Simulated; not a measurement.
Input (B97M-V/def2-TZVPD):

Input:
```yaml
crystal:
  periodic: [false, false, false]
  atoms:
    - {symbol: C, position_ang: [-0.02414292, 1.12315603, 0.01877293]}
    - {symbol: S, position_ang: [0.01525850, -0.70984264, -0.01186463]}
    - {symbol: H, position_ang: [-1.05021111, 1.51794223, 0.00835545]}
    - {symbol: H, position_ang: [0.46073541, 1.53526110, 0.91534586]}
    - {symbol: H, position_ang: [0.49019726, 1.56534275, -0.84650488]}
basis:
  gaussian:
    orbitals: def2-TZVPD
hamiltonian:
  xc: {name: B97M-V}
total_charge: -1
output: {forces: true}
```

Output:

```
Functional definition: B97M-V
integrals: 0.03 GiB planned
620 factors; their error is unknown
mean field: 0.32 GiB planned
mean field evaluation 1: about -11918.9800 eV, gradient 1.9e1 eV
mean field evaluation 2: about -11918.4162 eV, gradient 2.4e1 eV
mean field evaluation 4: about -11919.8666 eV, gradient 6.9e-1 eV
mean field evaluation 8: about -11919.8718 eV, gradient 4.1e-2 eV
mean field evaluation 16: about -11919.8544 eV, gradient 4.9e-5 eV
mean field -11919.85439689 eV, -438.0465695183 hartree, gradient 1.6e-5 eV, S^2 0.000000; 0 other end points of the search recorded, 0 dependent functions left out
the calculation of the forces begins
reference -11919.85446505 eV, -438.0465720232 hartree; 13, 13 occupied and 97, 97 virtual orbitals, 620 factors
Total energy: -11919.85446505 eV, -438.0465720232 hartree
Atom 0 at    -0.024143     1.123156     0.018773 Å, force     0.000211    -0.011466    -0.000192 eV/Å
Atom 1 at     0.015258    -0.709843    -0.011865 Å, force    -0.006894     0.322359     0.005389 eV/Å
Atom 2 at    -1.050211     1.517942     0.008355 Å, force     0.159670    -0.100249     0.000958 eV/Å
Atom 3 at     0.460735     1.535261     0.915346 Å, force    -0.074213    -0.102994    -0.139436 eV/Å
Atom 4 at     0.490197     1.565343    -0.846505 Å, force    -0.078774    -0.107650     0.133282 eV/Å
Dipole moment:    -0.015067     0.700939     0.011716 e Å
```
